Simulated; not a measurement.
Input for the program: R-PBE0/def2-TZVPPD on CH5N (SMILES CN) with ghost functions, monomers drawn apart or pushed together. Files ending in .json are basis or fitting sets from the Basis Set Exchange.

Input:
```yaml
crystal:
  periodic: [false, false, false]
  atoms:
    - {symbol: C, position_ang: [0.19514320, 0.64616053, 0.15493860]}
    - {symbol: N, position_ang: [-0.56010423, -0.44249955, 0.79306772]}
    - {symbol: H, position_ang: [0.98551637, 0.95849630, 0.83591643]}
    - {symbol: H, position_ang: [-0.46975874, 1.49362859, -0.01173294]}
    - {symbol: H, position_ang: [0.64670163, 0.36390524, -0.80059178]}
    - {symbol: H, position_ang: [0.05626637, -1.22401419, 0.99038360]}
    - {symbol: H, position_ang: [-1.30299013, -0.77823828, 0.19093149]}
basis:
  gaussian:
    orbitals: def2-TZVPPD.json
    ghost_atoms:
      - {symbol: O, position_ang: [1.25892170, -0.11614282, 4.03432244]}
      - {symbol: C, position_ang: [0.24243535, 0.26538277, 4.56577765]}
      - {symbol: O, position_ang: [-0.94215565, 0.37152166, 3.99098291]}
      - {symbol: H, position_ang: [0.19778789, 0.57524741, 5.62071405]}
      - {symbol: H, position_ang: [-0.86750631, 0.06591711, 3.01854771]}
hamiltonian:
  xc: {name: PBE0}
scf: {lower_state_search: off}
```

Output:

```
WARN dft: RAYON_NUM_THREADS=1 ignored (pool sized by the plan → 1); use --threads N
Functional definition: PBE0
these checks for a lower state are left out or cut short: stability, starts, cluster_reference, orbital_swaps, neighbouring_geometries, increment
integrals: 0.22 GiB planned
1272 factors; their error is unknown
mean field: 1.99 GiB planned
mean field evaluation 1: about -2600.0389 eV, gradient 5.5e1 eV
mean field evaluation 2: about -2594.2437 eV, gradient 7.3e1 eV
mean field evaluation 4: about -2606.3191 eV, gradient 3.4e0 eV
mean field evaluation 8: about -2606.3333 eV, gradient 3.8e-2 eV
mean field evaluation 16: about -2606.3333 eV, gradient 7.7e-7 eV
mean field -2606.33333985 eV, -95.7809836035 hartree, gradient 7.7e-7 eV, S^2 0.000000; 0 other end points of the search recorded, 0 dependent functions left out
reference -2606.33337118 eV, -95.7809847546 hartree; 9, 9 occupied and 301, 301 virtual orbitals, 1272 factors
Total energy: -2606.33337118 eV, -95.7809847546 hartree
Checks for a lower state left out: stability, starts, cluster_reference, orbital_swaps, neighbouring_geometries, increment
```

Self-consistency was reached.

Cost: about 6 core-seconds (a rough figure).
